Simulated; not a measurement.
Compare A (`C1=CC2C=CC12`) with its isomer B (`C1=CC2C3C1C23`).

Computed with an electronic-structure code on PBE0-D4/def2-TZVP structures; ΔE is electronic, products minus reactants. CCSD(T)/CBS adds triple-zeta CCSD(T) − MP2 to the extrapolated MP2 energy (def2 sets, frozen cores). DFT in def2-TZVPP.

Task: Which isomer does CCSD(T)/CBS put lower? Give the gap. (An estimate is asked.)

Result: The calculation gave: B, by 15.6 kJ/mol.

Task: Give E(B) − E(A) in kJ/mol with CCSD/def2-TZVPP, CCSD(T)/def2-SVP, B2PLYP, PBE0-D4, MP2/def2-TZVPP, ωB97M-V, BLYP-D4. (An estimate is asked.)

Result: Computed: CCSD/def2-TZVPP -17.1, CCSD(T)/def2-SVP -20.8, B2PLYP -17.2, PBE0-D4 -31.9, MP2/def2-TZVPP -30.8, ωB97M-V -23.5, BLYP-D4 -3.2. None reverses the order clearly.

Task: Does the order hold for the free energy at 298.15 K (harmonic terms from PBE0-D4)? (An estimate is asked.)

Result: The calculation gave: Yes: G(B) − G(A) = -14.1 kJ/mol.

Largest T1 diagnostic: 0.011.

In def2-TZVPP, CCSD(T) changes the Hartree–Fock value by −3.0 kJ/mol (the triples alone add +1.1 kJ/mol) and MP2 by −17.8 kJ/mol. From r2SCAN to r2SCAN0 (25 % exact exchange), in def2-TZVPP and without D4, E(B) − E(A) moves by −4.8 kJ/mol.

Wall-clock times of runs on species here (12 atoms): BLYP-D4/def2-TZVPP single point (2 runs), 2.1 to 2.2 s each; PBE0-D4/def2-TZVP vibrational analysis (2 runs), 2.9 to 3.3 min each. They ran on 4 threads of Arm Neoverse V2 or Intel Xeon at 2.8 GHz. The hosts were shared, so the times are rough. The program was a development build.
